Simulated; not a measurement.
Results of r²SCANh (plane waves, PAW) for rock-salt SrS.

Run with plane-wave cutoff 520 eV, 8×8×8 k mesh, Fermi–Dirac smearing 0.01 eV, scalar-relativistic PAW data made under PBE.

Cell (relaxed at this level):

```xyz
2
Lattice="0.0000 3.0193 3.0193 3.0193 0.0000 3.0193 3.0193 3.0193 0.0000" Properties=species:S:1:pos:R:3 pbc="T T T"
Sr     0.0000     0.0000     0.0000
S      3.0193     3.0193     3.0193
```

Q: What does this level give for the pressure derivative B′ of the bulk modulus, band gap, smallest direct gap on the k points sampled, bulk modulus and Γ–Γ gap?

A: 
* **pressure derivative B′ of the bulk modulus**: 4.3
* **band gap**: 3.51 eV (on the SCF k mesh)
* **smallest direct gap on the k points sampled**: 4.01 eV
* **bulk modulus**: 52.9 GPa
* **Γ–Γ gap**: 4.89 eV

Spin–orbit coupling is not included.

The program is an electronic-structure code.
